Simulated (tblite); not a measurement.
Compound: C₄H₇N₂ (doublet state).
Cartesian coordinates in Å at the GFN2-xTB level; atoms count from 1:
```
atom  x, y, z in Å
C1    -2.3341   -0.8397    0.1484
C2    -1.3434    0.1324    0.2144
N3    -1.6661    1.3606    0.5189
C4     0.0544   -0.2669   -0.0666
N5     0.9713    0.5924   -0.0117
C6     2.3261    0.2469   -0.2745
H7    -3.3542   -0.5689    0.3484
H8    -2.1073   -1.8611   -0.0990
H9    -0.8512    1.9718    0.5339
H10    0.2305   -1.3242   -0.3170
H11    2.9158    0.4949    0.6093
H12    2.4715   -0.8120   -0.5295
H13    2.6823    0.8743   -1.0926
```

Calculated harmonic vibrations of the isolated species, GFN2-xTB (tblite), most abundant isotopes, no scaling. Against measured fundamentals such values can be off by several per cent, at times by over 20. One conformer, not necessarily the lowest. Open shells enter through the occupations alone, without spin polarisation, and single modes of such species can be off by tens of per cent.

Harmonic wavenumbers (cm⁻¹): 75.5, 174.0, 187.0, 198.9, 365.6, 416.2, 455.2, 535.3, 585.2, 619.9, 794.5, 897.0, 905.0, 1004.3, 1058.2, 1077.3, 1136.7, 1149.7, 1282.4, 1359.3, 1388.6, 1430.6, 1447.2, 1453.0, 1467.8, 1725.2, 2816.8, 2886.8, 2984.6, 3001.9, 3118.5, 3169.5, 3336.4.

A = 9865, B = 2084, C = 1739 MHz; mass 83.061 u (most abundant isotopes); point group Cs, symmetry number 1; spin multiplicity 2.

Q: Zero-point energy?

A: Half the sum of the wavenumbers: 22252 cm⁻¹ = 63.62 kcal/mol.

Q: Give the ideal-gas entropy at 200 K and 1 bar in the rigid-rotor, harmonic-oscillator model (classical rotation).

A: Translation 37.21, rotation 25.41, vibration 9.80, spin (R ln 2) 1.38: S = 73.8 cal/(mol K).

Q: And Cp and H(200 K) − H(0)?

A: Cp = 20.49 cal/(mol K), of which vibrations give 12.54 (their classical limit is 33 R = 65.6); H(200 K) − H(0) = 2.75 kcal/mol without the zero-point energy, 1.16 from vibrations.

Q: Blend soft modes into free rotors: weight 1/[1 + (100 cm⁻¹/ν̃)⁴] for the oscillator and the rest for a rotor with moment μB/(μ + B), μ = h/(8π²ν), B = 10⁻⁴⁴ kg m². What vibrational entropy results?

A: 9.50 cal/(mol K) in place of 9.80, which changes −T·S at 200 K by +0.06 kcal/mol.

Q: How do the functions run with temperature in this model?

A: 
| T (K) | S (cal/(mol K)) | Cp (cal/(mol K)) | H − H(0) (kcal/mol) | G − H(0) (kcal/mol) | ln q(vib) |
| --- | --- | --- | --- | --- | --- |
| 150 | 68.4 | 17.2 | 1.81 | -8.45 | 1.29 |
| 250 | 78.7 | 23.8 | 3.86 | -15.82 | 2.75 |
| 298.15 | 83.2 | 27.0 | 5.08 | -19.72 | 3.48 |
| 400 | 92.0 | 33.4 | 8.16 | -28.65 | 5.06 |
| 600 | 107.5 | 43.3 | 15.89 | -48.64 | 8.20 |
| 900 | 127.1 | 53.0 | 30.46 | -83.93 | 12.71 |

q(vib) and H(0) count from the zero-point level.

Hindered rotation and anharmonicity are outside this model. Other conformers, if any are populated, would add a mixing term that is left out.

Hardware: Arm Neoverse V2, one thread, shared host. Cost: 0.2 s of wall time. The figure is for the frequency step alone.
